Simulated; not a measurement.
Geometry optimisation, RKS PBE/6-31G*.

The input (input.yaml):

```yaml
crystal:
  periodic: [false, false, false]
  atoms:
    - { symbol: C, position_ang: [-2.2028, -1.1543, -0.4955] }
    - { symbol: C, position_ang: [-0.8185, -0.7636, -0.8533] }
    - { symbol: C, position_ang: [-0.1692, 0.0702, 0.2117] }
    - { symbol: O, position_ang: [-0.6424, 0.4163, 1.253] }
    - { symbol: C, position_ang: [1.3086, 0.4466, -0.0736] }
    - { symbol: C, position_ang: [1.9213, 1.2955, 1.0581] }
    - { symbol: H, position_ang: [-2.2767, -1.6855, 0.425] }
    - { symbol: H, position_ang: [-2.8155, -0.188, -0.3799] }
    - { symbol: H, position_ang: [-2.6977, -1.6881, -1.2649] }
    - { symbol: H, position_ang: [-0.2355, -1.6801, -0.9648] }
    - { symbol: H, position_ang: [-0.8014, -0.1903, -1.7659] }
    - { symbol: H, position_ang: [1.3507, 1.0328, -0.9731] }
    - { symbol: H, position_ang: [-1.23813, 0.20687, 0.37545] }
    - { symbol: H, position_ang: [1.3403, 2.2228, 1.2287] }
    - { symbol: H, position_ang: [2.9565, 1.5198, 0.8218] }
    - { symbol: H, position_ang: [1.9232, 0.7627, 2.024] }
basis:
  gaussian: { orbitals: "6-31G*" }
hamiltonian:
  xc: pbe
relax:
  f_tol: 0.02
  max_steps: 50
```

Run as:

```bash
$ dft run input.yaml --threads 2 --pin off --max-ram 3072MiB --backend cpu --events-out ev --progress --plain --runs-dir out
```

Question: Where does it end, and by what steps?

Answer: It converged. After 33 steps the energy has fallen by 5.981 eV; H13 moved furthest, 1.93 Å. The start is strongly strained (largest force component 18 eV/Å), so its close contacts needn't be bonds. Parted: C3–H13 (1.09 → 1.93 Å).

```tsv
step	energy less start (eV)	largest force component (eV/Å)	accepted
0	0.0000	17.934	yes
2	-4.0946	4.208	yes
4	-5.3747	2.657	yes
6	-5.7520	1.220	yes
8	-5.8144	0.435	yes
10	-5.8578	0.127	yes
12	-5.8832	0.464	yes
14	-5.9334	0.170	yes
16	-5.9377	0.089	yes
18	-5.9452	0.192	yes
20	-5.9509	0.318	yes
22	-5.9559	0.193	yes
24	-5.9636	0.259	yes
26	-5.9735	0.049	yes
28	-5.9742	0.349	no
30	-5.9801	0.083	yes
32	-5.9808	0.024	yes
33	-5.9810	0.014	yes
```

```xyz
16
Properties=species:S:1:pos:R:3
C -2.240 -0.694 -0.758
C -0.726 -0.979 -0.765
C 0.044 -0.163 0.245
O -0.283 -0.387 1.574
C 0.968 0.770 -0.066
C 1.733 1.591 0.931
H -2.686 -0.874 0.236
H -2.437 0.359 -1.020
H -2.767 -1.337 -1.483
H -0.557 -2.059 -0.567
H -0.311 -0.785 -1.769
H 1.160 0.941 -1.131
H -0.813 -1.207 1.617
H 1.455 2.662 0.880
H 2.822 1.540 0.745
H 1.542 1.245 1.959
```

The run took 56 s on 2 threads of Intel(R) Xeon(R) Platinum 8488C (Sapphire Rapids), on a shared host, peak memory 0.17 GiB.
